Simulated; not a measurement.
Born–Oppenheimer molecular dynamics of C2H6O + H4N (14 atoms, charge 1, multiplicity 1). It starts from a relaxed structure.

All numbers below come from RKS BLYP-D4/STO-3G.

```yaml
ensemble: NVE (velocity Verlet)
time_step: 0.5 fs
steps_asked: 400
starting_velocities_drawn_for: 500 K
masses: H 2.014 u
seed: 116622
```

First frame:

```xyz
14
Properties=species:S:1:pos:R:3
N -0.230 0.093 -2.127
H -0.974 0.758 -2.495
H -0.686 -0.864 -2.051
H 0.290 0.483 -1.043
H 0.508 0.017 -2.888
C -0.655 -0.450 1.563
C 0.806 -0.165 1.083
O 0.871 0.875 -0.031
H -0.611 -1.209 2.372
H -1.283 -0.851 0.742
H -1.124 0.468 1.974
H 1.292 -1.070 0.645
H 1.443 0.227 1.914
H 0.353 1.689 0.342
```

(1) How far do the bonds stretch over the last three quarters of this one trajectory? (Pairs bonded in most of those frames.)

Answers

(1) 
| bond | mean (Å) | spread (Å) | shortest | longest |
| --- | --- | --- | --- | --- |
| N1–H2 | 1.068 | 0.026 | 1.02 | 1.11 |
| N1–H3 | 1.065 | 0.008 | 1.05 | 1.08 |
| N1–H5 | 1.067 | 0.023 | 1.02 | 1.11 |
| C6–C7 | 1.565 | 0.019 | 1.51 | 1.60 |
| C6–H9 | 1.110 | 0.013 | 1.08 | 1.14 |
| C6–H10 | 1.110 | 0.020 | 1.07 | 1.15 |
| C6–H11 | 1.112 | 0.023 | 1.07 | 1.16 |
| C7–O8 | 1.527 | 0.023 | 1.47 | 1.58 |
| C7–H12 | 1.119 | 0.012 | 1.10 | 1.15 |
| C7–H13 | 1.119 | 0.010 | 1.09 | 1.14 |
| O8–H14 | 1.038 | 0.033 | 0.98 | 1.09 |

Pairs bonded in part of these frames only: N1–H4 51 %, H4–O8 40 %.

Mean temperature of the second half: 264 K. The conserved energy stayed within 0.2 meV per atom of its start (net change 0.077 meV per atom), so the integration is sound. Over the second half the temperature averaged 0.53 of the 500 K drawn at the start: a run that starts near a minimum puts about half its kinetic energy into the potential. A run of 0.2 ps of so small a system gives no equilibrium averages. Limits of this set-up: minimal basis.

Run time: 6.6 min on 1 thread of Intel(R) Xeon(R) 6975P-C (Granite Rapids), with other jobs on the host, peak memory 0.1 GiB.
